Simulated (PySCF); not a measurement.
Species: C3H2ClF.
Cartesian coordinates in Å at the GFN2-xTB level; atoms count from 1:
```xyz
7
C3H2ClF angstrom
F      1.1815   -0.7095    1.2020
C      0.6127   -0.1704    0.0815
Cl     1.8550    0.0013   -1.1645
C     -0.5205    0.7594    0.2029
C     -0.7959   -0.4469   -0.2387
H     -0.8332    1.7374    0.4759
H     -1.4962   -1.1664   -0.5862
```

NICS is the negative of the GIAO shielding at a point without a nucleus: at the ring centre (0) and 1 Å above and below it (1); zz is the component along the ring normal. Level: GIAO PBE0/pcSseg-1 (PySCF, non-relativistic, gas phase) on the GFN2-xTB geometry, one conformer.

Ring bond lengths (Å), with Mayer bond orders in brackets: C2–C4 1.471 (0.96), C4–C5 1.314 (1.58), C5–C2 1.471 (0.96).

Q: Give the NICS values of each ring in ppm.

A: 
```csv
ring,type,NICS(0),"NICS(1), two faces","NICS(1)zz, two faces",rms pucker (Å),"centre to ring atoms, mean (Å)"
C2–C4–C5,"3-membered carbocycle; formal bonds 1 double, 2 single",-27.5,-8.3 / -9.0,-14.7 / -16.8,0.00,0.82
```

Q: What do they say, and how far can they be read as aromaticity?

A: 
- C2–C4–C5: mean NICS(1)zz -15.7 ppm, shielded. C2 has four or more neighbours, and the NICS criterion for π rings isn't applied. NICS(0) lies 19 ppm below the mean NICS(1).

Q: Give the inner angles of the rings and the Hirshfeld charges of the ring atoms.

A: 
- C2–C4–C5: C2 53.1° (+0.090 e), C4 63.5° (-0.030 e), C5 63.5° (-0.030 e); sum 180.0° against 180° for a flat convex ring.

Cost: the PBE0/pcSseg-1 NMR shielding run behind this (7 atoms in its input) took 5.6 s (wall time) on one thread (processor not recorded).
